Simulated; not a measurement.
in.yaml

```yaml
crystal:
  periodic: [false, false, false]
  atoms:
    - {symbol: Ge, position_ang: [0.000000, -0.325890, 0.000000]}
    - {symbol: F, position_ang: [0.000000, 0.623017, -1.456249]}
    - {symbol: F, position_ang: [0.000000, 0.623017, 1.456249]}
basis:
  gaussian: {orbitals: cc-pVDZ}
magnetization: {spin_polarized: true, initial_magnetization: 0}
correlation: {method: mp2, electrons: outside_noble_gas}
scf: {lower_state_search: off}
```

```sh
$ dft run in.yaml --threads 1 --pin off --events-out ev --progress --plain --max-ram 2393MiB
```

The program prints:

```
these checks for a lower state are left out or cut short: stability, starts, cluster_reference, orbital_swaps, neighbouring_geometries, increment
591 factors; integrals over basis functions are off by at most 5.3e-4 eV
mean field evaluation 1: about -61883.7033 eV, gradient 2.6e1 eV
mean field evaluation 2: about -61883.7232 eV, gradient 2.6e1 eV
mean field evaluation 4: about -61886.2780 eV, gradient 1.1e0 eV
mean field evaluation 8: about -61886.2999 eV, gradient 2.2e-4 eV
mean field -61886.29991389 eV, -2274.2795737949 hartree, gradient 6.3e-6 eV, S^2 0.000000; 0 other end points of the search recorded, 0 dependent functions left out
16 core orbitals not correlated: weight in the atoms' cores, before any rotation towards them, 0.942 or more for the frozen orbitals, at most 0.056 for the correlated occupied ones
reference -61886.29991389 eV, -2274.2795737949 hartree; 9, 9 occupied and 30, 30 virtual orbitals, 591 factors
second order -12.40255508 eV of doubles, -0.00000000 eV of singles
Total energy: -61898.70246897 eV, -2274.7353592872 hartree
Checks for a lower state left out: stability, starts, cluster_reference, orbital_swaps, neighbouring_geometries, increment
```

Ran on 1 thread of Arm Neoverse V2, shared host: 0.57 s wall, 0.11 GiB peak host memory.
